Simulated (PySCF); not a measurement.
# CH2O (SMILES [CH2][O]): UCCSD(T)/STO-3G

Aim: the energy change on altering one bond length of CH2O at UCCSD(T)/STO-3G, from 2 runs. The job is set up through a Python script.

Program for the calculation: PySCF 2.14.0.

9 further runs of the same task are left out: 9 set aside as unsound or not needed.

## Step 1: The structure to begin with

CH2O has 4 atoms, charge 0, and is taken as a triplet. As SMILES, `[CH2][O]`. The shape is that of a GFN2-xTB optimisation.

Bond lengths: C1–O2 1.274 Å, C1–H3 1.103 Å, C1–H4 1.103 Å. Angles: O2–C1–H3 116.8°, O2–C1–H4 116.8°, H3–C1–H4 107.0°.

## Step 2: The energy at UCCSD(T)/STO-3G

mol.xyz reads:

```xyz
4
CH2O
C      0.053560    -0.032980    -0.216490
O      0.971140     0.673500     0.315200
H     -0.951980     0.417180    -0.270270
H     -0.072720    -1.057700     0.171560
```

job.py reads:

```python
from pyscf import gto, scf, cc

mol = gto.M(
    atom='mol.xyz',
    max_memory=1860,
    basis='sto-3g',
    spin=2,
    verbose=3,
)

mf = scf.UHF(mol)
mf.conv_tol = 1e-10
mf.kernel()
if not mf.converged:
    mf = mf.newton().run(mf.mo_coeff, mf.mo_occ)

mycc = cc.CCSD(mf, frozen=2)
mycc.kernel()
e_t = mycc.ccsd_t()
e_final = mycc.e_tot + e_t
print('Final energy', e_final)
```

Launch:

```console
$ OMP_NUM_THREADS=1 python job.py
```

Standard output:

```text
WARN: HOMO 0.0386592828254548 >= LUMO -0.244257553910396

converged SCF energy = -112.30989109965  <S^2> = 2.0028274  2S+1 = 3.0018844
E(UCCSD) = -112.391452581889  E_corr = -0.081561482239012
UCCSD(T) correction = -0.00112643054243255
Final energy -112.39257901243145
```

It took 0.72 s on 1 thread of Arm Neoverse V1, shared host; peak memory 0.1 GiB.

## Step 3: The distorted shape, same level

job.py reads:

```python
from pyscf import gto, scf, cc

mol = gto.M(
    atom='C 1.863488 -0.843248 -0.119688; O 2.781068 -0.136768 0.412002; H -0.951980 0.417180 -0.270270; H 1.737208 -1.867968 0.268362',
    spin=2,
    charge=0,
    verbose=3,
    basis='sto-3g',
    max_memory=1860,
)

hf = scf.UHF(mol)
hf.conv_tol = 1e-10
hf.kernel()
if not hf.converged:
    hf = hf.newton().run(hf.mo_coeff, hf.mo_occ)

mycc = cc.CCSD(hf, frozen=2)
mycc.kernel()
e_t = mycc.ccsd_t()
etot = mycc.e_tot + e_t
print('E(%s) = %.9f' % ('CCSD(T)', etot))
```

Launch:

```console
$ OMP_NUM_THREADS=1 python job.py
```

Standard output:

```text
WARN: HOMO -0.0441133030833691 >= LUMO -0.110300985331009

converged SCF energy = -112.183263308505  <S^2> = 2.0077357  2S+1 = 3.0051527
E(UCCSD) = -112.3311839411137  E_corr = -0.1479206326085957
UCCSD(T) correction = -0.00653518268233896
E(CCSD(T)) = -112.337719124
```

Run time: 0.8 s. Hardware: 1 thread of Arm Neoverse V1, shared host; peak memory 0.1 GiB.

## Step 4: Outcome

Level: UCCSD(T)/STO-3G, 2 core orbitals frozen.

| quantity | value |
| --- | --- |
| first shape: total energy | -112.39258 Eh |
| first shape: dipole moment (Hartree–Fock density) | 0.88 D |
| first shape: HOMO energy (Hartree–Fock orbitals) (highest over α and β) | -7.77 eV |
| first shape: LUMO energy (Hartree–Fock orbitals) (lowest over α and β) | 7.51 eV |
| first shape: correlation energy (2 core orbitals frozen) | -82.7 mEh |
| first shape: (T) correction | -1.13 mEh |
| first shape: ⟨S²⟩ of the reference determinant | 2.003 |
| first shape: T1 diagnostic | 0.021 |
| distorted shape: total energy | -112.33772 Eh |
| distorted shape: dipole moment (Hartree–Fock density) | 1.35 D |
| distorted shape: HOMO energy (Hartree–Fock orbitals) (highest over α and β) | -8.76 eV |
| distorted shape: LUMO energy (Hartree–Fock orbitals) (lowest over α and β) | 6.10 eV |
| distorted shape: correlation energy (2 core orbitals frozen) | -154.5 mEh |
| distorted shape: (T) correction | -6.54 mEh |
| distorted shape: ⟨S²⟩ of the reference determinant | 2.008 |
| distorted shape: T1 diagnostic | 0.033 |
| energy change with the C1–H3 bond stretched from 1.103 to 3.088 Å | 1.493 eV |

**Reading.** With the C1–H3 bond stretched from 1.103 to 3.088 Å the energy rises by 1.49 eV (34 kcal/mol). The first shape isn't relaxed at this level, so the change isn't measured from a minimum. The minimal basis adds a large error of its own. Mulliken charges (first shape) of the mean-field density run from -0.08 on O2 to +0.06 on H3; they depend strongly on the basis. The triples (first shape) make up 1.4 % of the correlation energy. The triples (distorted shape) make up 4.2 % of the correlation energy.
